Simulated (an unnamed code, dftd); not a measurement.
Species: C2H5O, charge 0, doublet. C2H5O (SMILES [CH2]OC, doublet).
B3LYP-D3(BJ)/def2-TZVP minimum from the unnamed code:
```
O
C 1 1.3519
H 2 1.0790 1 114.02
H 2 1.0842 3 121.78 1 -153.23
C 1 1.4201 2 115.23 3 -176.73
H 5 1.0876 1 107.01 2 177.56
H 5 1.0936 6 109.69 1 -120.06
H 5 1.0948 6 109.52 7 -119.96
```
Charge 0, spin multiplicity 2.

Quantity: enthalpy of formation at 298 K (by atomisation, with harmonic B3LYP-D3(BJ) thermal terms and the atoms' measured values of the G2/97 table; no spin-orbit terms), in kcal/mol. UHF or UKS for unpaired electrons; spin-orbit terms are left out. Cores are frozen in correlated methods. Rows without X2C or -DK are non-relativistic. CBS(X,Y): correlation extrapolated as X^-3, Hartree-Fock from the larger set. A bracket is a step between two methods taken in the basis named. The functionals are non-relativistic, so their misses hold any scalar relativity. Double hybrids freeze cores in their MP2 part. '+ core + X2C': CCSD(T) terms for core correlation (cc-pwCVTZ) and scalar relativity (cc-pVTZ-DK). For partners of very few electrons the exact lower level stands in for a higher one.

```csv
level,program,enthalpy of formation at 298 K (kcal/mol),difference against the last row
HF/cc-pVQZ,unnamed code,188.8,189.6
PBE-D4/def2-TZVPD,unnamed code + dftd4,-17.8,-17.0
r2SCAN-D4/def2-TZVPD,unnamed code + dftd4,-4.1,-3.3
B3LYP/def2-TZVPD,unnamed code,0.7,1.5
B2GP-PLYP-D4/def2-TZVPD,unnamed code + dftd4,9.6,10.4
MP2/cc-pVDZ,unnamed code,48.4,49.2
"CCSD/CBS(cc-pVTZ,cc-pVQZ)",unnamed code,11.9,12.7
CCSDT(Q)/cc-pVDZ,unnamed code,53.6,54.4
"CCSD(T)/CBS(cc-pVTZ,cc-pVQZ) + [CCSDT(Q) - CCSD(T)]/cc-pVDZ + core + X2C",unnamed code,-0.8,0.0
```
